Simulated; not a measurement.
# How far each method lies from full CI for CO⁺, doublet

Geometry: that of the CO, singlet, kept fixed.

```xyz
2

O     0.0000    0.0000    0.0000
C     0.0000    0.0000    1.1234
```

Basis 6-31G. Only valence electrons are correlated (noble-gas cores frozen), which leaves 9 electrons in 16 orbitals. R marks a restricted (for open shells ROHF) determinant, U an unrestricted one. Active spaces: valence = (9e, 8o) chosen from the atoms' valence shells.

Full CI is exact within this basis and frozen core; it isn't the basis-set limit. The frozen core follows each run's orbitals, which can shift R against U totals by a few meV.

Unrestricted rows (U) aren't spin-pure: their determinants' ⟨S²⟩ exceeds S(S+1) by up to 0.37, so they mix in states of higher spin. For open shells CISD is restricted-active-space CI with the open shells as a complete middle space.

```
UHF ⟨S²⟩                          : 1.119
T1 diagnostic (RCCSD)             : 0.0389
largest doubles amplitude (RCCSD) : 0.112
T1 diagnostic (UCCSD)             : 0.0669
```

**Question.** From what is known of these methods and the diagnostics, rank them by the size of their error in total energy against full CI in 6-31G, smallest first (an estimate: the text doesn't fix the numbers).
A. MRCISD (valence space)
B. RHF
C. UMP2
D. MRCISD+Q (valence space)
E. RCCSD

**Answer.** D (1.5 kJ/mol), A (4.1 kJ/mol), E (28.5 kJ/mol), C (86.9 kJ/mol), B (605.6 kJ/mol).

All errors are against full CI in 6-31G. Within each family the higher level lies nearer, as is usual though not guaranteed.

The full-CI state has the irrep A1 of C2v, in the program's axes (one component, if the state is degenerate).

Natural occupations of full CI about the gap: 1.988 1.962 1.910 1.910 1.005 0.088 0.088 0.021 0.009 0.005; effectively unpaired electrons, Σ n²(2−n)², 1.12.

Time and hardware: 65 timed runs behind this (inputs of 2 atoms) took 0.12 to 36 s of wall time each (median 0.66 s), on one thread of Intel Xeon Platinum 8488C. Launch command: `dft run in.yaml --threads 1 --pin off --events-out ev --progress --plain --max-ram 2176MiB`. The hosts were shared with other jobs. The program was a development build.
